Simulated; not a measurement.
# C3H4ClN: harmonic frequencies at the relaxed geometry in Python

At which frequencies does C3H4ClN vibrate? Wanted for C3H4ClN: harmonic frequencies at the relaxed geometry. SMILES: ClCC1=CN1.

Program: an electronic-structure code through its Python package. Level of theory: PBE0/def2-SVP. These are calculated values, not measurements.

### 1 The structure

Bond lengths: Cl1–C2 1.715 Å, C2–C3 1.468 Å, C3–C4 1.300 Å, C3–N5 1.348 Å, C4–N5 1.359 Å, C2–H6 1.105 Å, C2–H7 1.078 Å, C4–H8 1.099 Å, N5–H9 1.015 Å. Angles (14 of 15 angles, heavy atoms first): Cl1–C2–C3 110.3°, C2–C3–C4 129.7°, C2–C3–N5 132.1°, C4–C3–N5 61.8°, C3–C4–N5 60.9°, C3–N5–C4 57.4°, Cl1–C2–H6 106.8°, Cl1–C2–H7 109.5°, C3–C2–H6 111.4°, C3–C2–H7 111.5°, C3–C4–H8 120.8°, N5–C4–H8 122.3°, C3–N5–H9 113.5°, C4–N5–H9 121.3°.

No structure file is read: the coordinates are typed or built in the script.

### 2 Script

File c3h4cln_freq.py:

```python
"""Harmonic frequencies of C3H4ClN at its relaxed geometry."""

import itertools

import dft
from ase import Atoms
from ase.data import atomic_numbers, covalent_radii
from ase.thermochemistry import IdealGasThermo
import numpy as np

atoms = Atoms(["Cl", "C", "C", "C", "N", "H", "H", "H", "H"], positions=[
    (-0.7011, 1.9809, -0.4418),
    (0.3963, 0.6979, -0.744),
    (0.5588, -0.1262, 0.4598),
    (0.2725, -1.3793, 0.6521),
    (-0.2869, -0.441, 1.461),
    (1.3527, 1.1603, -1.0471),
    (0.0453, 0.1132, -1.5787),
    (-0.3144, -1.9419, -0.0874),
    (-1.2347, -0.1102, 1.309),
])
molecule = dft.Crystal.molecule_from_ase(atoms)

model = (
    molecule.calculation()
    .basis(gaussian="def2-SVP")  # the orbital basis, by name
    .functional("pbe0")
)
symbols = [site.symbol for site in molecule.cartesian_sites]
start = np.array([site.position_ang for site in molecule.cartesian_sites], dtype=float)
data = model.relax(force_tolerance=0.003).run(threads=1, pin="off").report
end = np.array(data["positions_ang"])

# pairs closer than 1.2 times the sum of covalent radii, before or after
radius = [covalent_radii[atomic_numbers[s]] for s in symbols]
span = lambda where, i, j: np.linalg.norm(where[i] - where[j])
bonded = [(i, j) for i, j in itertools.combinations(range(len(symbols)), 2) if min(span(start, i, j), span(end, i, j)) < 1.2 * (radius[i] + radius[j])]
print("pair        before    after (A)")
for i, j in bonded:
    print(f"{symbols[i]}{i}-{symbols[j]}{j}".ljust(10), f"{span(start, i, j):8.4f} {span(end, i, j):8.4f}")
for first, second in list(itertools.combinations(bonded, 2)):
    shared = set(first) & set(second)
    if shared and symbols[(j := shared.pop())] != "H":
        i, k = sorted((set(first) | set(second)) - {j})
        u, v = end[i] - end[j], end[k] - end[j]
        angle = np.degrees(np.arccos(np.clip(u @ v / np.linalg.norm(u) / np.linalg.norm(v), -1, 1)))
        print(f"final angle {symbols[i]}{i}-{symbols[j]}{j}-{symbols[k]}{k}: {angle:.2f} deg")

# same settings at the minimum
minimum = dft.Crystal.molecule()
for symbol, place in zip(symbols, end):
    minimum = minimum.atom(symbol, place.tolist())
vibrating = (
    minimum.calculation()
    .basis(gaussian="def2-SVP")  # the orbital basis, by name
    .functional("pbe0")
    .phonons(temperatures=(100, 500, 100))
)
vib = vibrating.run(threads=1, pin="off").report["vibrations"]
sums = vib["harmonic_sums"]
modes = [m["omega_inv_cm"] for m in sums["modes_at_gamma"] if m["rigid_motion"] == "no"]
for number, w in enumerate(modes, start=1):
    print(f"mode {number:2d} {w:9.1f} 1/cm {w / 8065.544 * 1000:8.2f} meV")
print("imaginary modes:", sum(w < 0 for w in modes), " zero-point energy:", round(sums["zero_point_energy_ev"], 4), "eV")
# rigid rotor and ideal gas, symmetry number taken as one
gas = IdealGasThermo(vib_energies=[w / 8065.544 for w in modes if w > 0], geometry="linear" if len(modes) == 3 * len(symbols) - 5 else "nonlinear",
                     atoms=Atoms(symbols, positions=end), symmetrynumber=1, spin=0.0)
print(f"H(298 K) - E = {gas.get_enthalpy(298.15, verbose=False):.4f} eV")
print(f"S(298 K, 1 bar) = {96485.33 * gas.get_entropy(298.15, 1e5, verbose=False):.1f} J/(mol K) with symmetry number 1")
```

### 3 The input behind the calls

The engine receives this input (first run):

```yaml
crystal:
  periodic: [false, false, false]
  atoms:
    - { symbol: Cl, position_ang: [-0.7011, 1.9809, -0.4418] }
    - { symbol: C, position_ang: [0.3963, 0.6979, -0.744] }
    - { symbol: C, position_ang: [0.5588, -0.1262, 0.4598] }
    - { symbol: C, position_ang: [0.2725, -1.3793, 0.6521] }
    - { symbol: "N", position_ang: [-0.2869, -0.441, 1.461] }
    - { symbol: H, position_ang: [1.3527, 1.1603, -1.0471] }
    - { symbol: H, position_ang: [0.0453, 0.1132, -1.5787] }
    - { symbol: H, position_ang: [-0.3144, -1.9419, -0.0874] }
    - { symbol: H, position_ang: [-1.2347, -0.1102, 1.309] }
basis:
  gaussian:
    orbitals: def2-SVP
hamiltonian:
  xc: pbe0
relax:
  f_tol: 0.003
```

### 4 Launch

Started as:

```
python c3h4cln_freq.py
```

Output:

```text
pair        before    after (A)
Cl0-C1       1.7151   1.8015
C1-C2        1.4679   1.4560
C1-H5        1.1047   1.1003
C1-H6        1.0779   1.0975
C2-C3        1.2997   1.2822
C2-N4        1.3479   1.4917
C3-N4        1.3593   1.4989
C3-H7        1.0990   1.0850
N4-H8        1.0153   1.0304
final angle Cl0-C1-C2: 110.92 deg
final angle Cl0-C1-H5: 106.54 deg
final angle Cl0-C1-H6: 107.84 deg
final angle C2-C1-H5: 110.02 deg
final angle C2-C1-H6: 111.55 deg
final angle C1-C2-C3: 157.77 deg
final angle C1-C2-N4: 136.73 deg
final angle H5-C1-H6: 109.82 deg
final angle C3-C2-N4: 64.90 deg
final angle C2-C3-N4: 64.32 deg
final angle C2-C3-H7: 156.56 deg
final angle C2-N4-C3: 50.78 deg
final angle C2-N4-H8: 107.07 deg
final angle N4-C3-H7: 137.98 deg
final angle C3-N4-H8: 107.47 deg
mode  1     103.7 1/cm    12.86 meV
mode  2     130.4 1/cm    16.17 meV
mode  3     312.9 1/cm    38.80 meV
mode  4     424.0 1/cm    52.57 meV
mode  5     567.4 1/cm    70.35 meV
mode  6     676.8 1/cm    83.92 meV
mode  7     749.4 1/cm    92.92 meV
mode  8     891.1 1/cm   110.49 meV
mode  9     963.8 1/cm   119.49 meV
mode 10     972.7 1/cm   120.60 meV
mode 11    1104.5 1/cm   136.94 meV
mode 12    1175.7 1/cm   145.77 meV
mode 13    1210.0 1/cm   150.02 meV
mode 14    1262.7 1/cm   156.55 meV
mode 15    1362.1 1/cm   168.87 meV
mode 16    1432.9 1/cm   177.66 meV
mode 17    1965.9 1/cm   243.74 meV
mode 18    3099.0 1/cm   384.22 meV
mode 19    3183.3 1/cm   394.68 meV
mode 20    3338.9 1/cm   413.98 meV
mode 21    3357.2 1/cm   416.24 meV
imaginary modes: 0  zero-point energy: 1.7534 eV
H(298 K) - E = 1.9302 eV
S(298 K, 1 bar) = 317.4 J/(mol K) with symmetry number 1
```

Wall time 3.7 min (1 thread of Arm Neoverse V1, shared host); peak memory 0.32 GiB.

### 5 What changed from run to run

The engine's inputs for the other runs:

Run 2, against run 1:

```diff
@@ -4,9 +4,9 @@
-    - { symbol: Cl, position_ang: [-0.7011, 1.9809, -0.4418] }
-    - { symbol: C, position_ang: [0.3963, 0.6979, -0.744] }
-    - { symbol: C, position_ang: [0.5588, -0.1262, 0.4598] }
-    - { symbol: C, position_ang: [0.2725, -1.3793, 0.6521] }
-    - { symbol: "N", position_ang: [-0.2869, -0.441, 1.461] }
-    - { symbol: H, position_ang: [1.3527, 1.1603, -1.0471] }
-    - { symbol: H, position_ang: [0.0453, 0.1132, -1.5787] }
-    - { symbol: H, position_ang: [-0.3144, -1.9419, -0.0874] }
-    - { symbol: H, position_ang: [-1.2347, -0.1102, 1.309] }
+    - { symbol: Cl, position_ang: [-0.86793625605646, 2.1229255743902806, -0.8270761677613633] }
+    - { symbol: C, position_ang: [0.3937875404519157, 0.8378502393118143, -0.8725190223362849] }
+    - { symbol: C, position_ang: [0.06612495524313895, -0.24517353962060287, 0.04373367301237555] }
+    - { symbol: C, position_ang: [-0.17280637041522207, -1.4457765686548674, 0.4251869240408453] }
+    - { symbol: "N", position_ang: [0.030501535607641905, -0.4442601224997209, 1.5216350667667708] }
+    - { symbol: H, position_ang: [1.3378012173338851, 1.3149622048752032, -0.5695821488715449] }
+    - { symbol: H, position_ang: [0.4726389544881252, 0.48050599739916466, -1.9072416028356505] }
+    - { symbol: H, position_ang: [-0.2702780891018951, -2.521636414717011, 0.3240676386056915] }
+    - { symbol: H, position_ang: [-0.9013334875511296, -0.145697370484262, 1.8446956393791605] }
@@ -18,2 +18,5 @@
-relax:
-  f_tol: 0.003
+phonons:
+  temperatures:
+    t_min: 100.0
+    t_max: 500.0
+    t_step: 100.0
```

### 6 Run by run

One row for each of the 2 runs:

```csv
run,kind of run,energy from run 2 (eV),SCF cycles in all,CPU time (s)
1,relaxation,0.0000,146,79
2,phonons,0.0000,341,140
```

### 7 Path of the relaxation of run 1

The steps of the relaxation:

| step | energy from step 1 (eV) | largest force component (eV/Å) |
| --- | --- | --- |
| 1 | 0.0000 | 7.6664 |
| 2 | -0.8028 | 3.5423 |
| 3 | -1.2488 | 1.3629 |
| 4 | -1.4321 | 0.8305 |
| 5 | -1.6139 | 1.3622 |
| 6 | -1.7104 | 1.9538 |
| 7 | -1.7862 | 2.3866 |
| 8 | -1.9126 | 0.3597 |
| 9 | -1.9171 | 0.2102 |
| 10 | -1.9207 | 0.0766 |
| 11 | -1.9212 | 0.0327 |
| 12 | -1.9210 | 0.0948 |
| 13 | -1.9214 | 0.0084 |
| 14 | -1.9215 | 0.0153 |
| 15 | -1.9215 | 0.0136 |
| 16 | -1.9215 | 0.0131 |
| 17 | -1.9215 | 0.0071 |
| 18 | -1.9215 | 0.0038 |
| 19 | -1.9215 | 0.0016 |

Step 1 is the start. Steps 12, 16 were tried and not accepted.

Before: Bond lengths: Cl1–C2 1.715 Å, C2–C3 1.468 Å, C3–C4 1.300 Å, C3–N5 1.348 Å, C4–N5 1.359 Å, C2–H6 1.105 Å, C2–H7 1.078 Å, C4–H8 1.099 Å, N5–H9 1.015 Å. Angles (14 of 15 angles, heavy atoms first): Cl1–C2–C3 110.3°, C2–C3–C4 129.7°, C2–C3–N5 132.1°, C4–C3–N5 61.8°, C3–C4–N5 60.9°, C3–N5–C4 57.4°, Cl1–C2–H6 106.8°, Cl1–C2–H7 109.5°, C3–C2–H6 111.4°, C3–C2–H7 111.5°, C3–C4–H8 120.8°, N5–C4–H8 122.3°, C3–N5–H9 113.5°, C4–N5–H9 121.3°.

After: Bond lengths: Cl1–C2 1.802 Å, C2–C3 1.456 Å, C3–C4 1.282 Å, C3–N5 1.492 Å, C4–N5 1.499 Å, C2–H6 1.100 Å, C2–H7 1.098 Å, C4–H8 1.085 Å, N5–H9 1.030 Å. Angles (14 of 15 angles, heavy atoms first): Cl1–C2–C3 110.9°, C2–C3–C4 157.8°, C2–C3–N5 136.7°, C4–C3–N5 64.9°, C3–C4–N5 64.3°, C3–N5–C4 50.8°, Cl1–C2–H6 106.5°, Cl1–C2–H7 107.8°, C3–C2–H6 110.0°, C3–C2–H7 111.5°, C3–C4–H8 156.6°, N5–C4–H8 138.0°, C3–N5–H9 107.1°, C4–N5–H9 107.5°.

### 8 Vibrations

Frequencies (cm⁻¹; negative: imaginary): 104, 130, 313, 424, 567, 677, 749, 891, 964, 973, 1105, 1176, 1210, 1263, 1362, 1433, 1966, 3099, 3183, 3339, 3357.

### 9 Outcome

```
                             quantity        value
                        runs compared            2
     moves of the relaxation of run 1           16
               energy gained in run 1     1.922 eV
last largest force component of run 1  0.0016 eV/Å
                    highest frequency    3357 cm⁻¹
                      imaginary modes            0
                    zero-point energy     1.753 eV
```

In words: Run 1: The relaxation took 16 moves; the largest shift is 0.712 Å, of atom 8 (H). All frequencies are real, so the geometry is a minimum. The values are harmonic; measured fundamentals also hold anharmonic shifts, mostly downward for stretches. The frequencies are harmonic and unscaled, in a modest basis. The entropy takes a symmetry number of 1; a symmetric molecule's is lower by R ln(sigma).
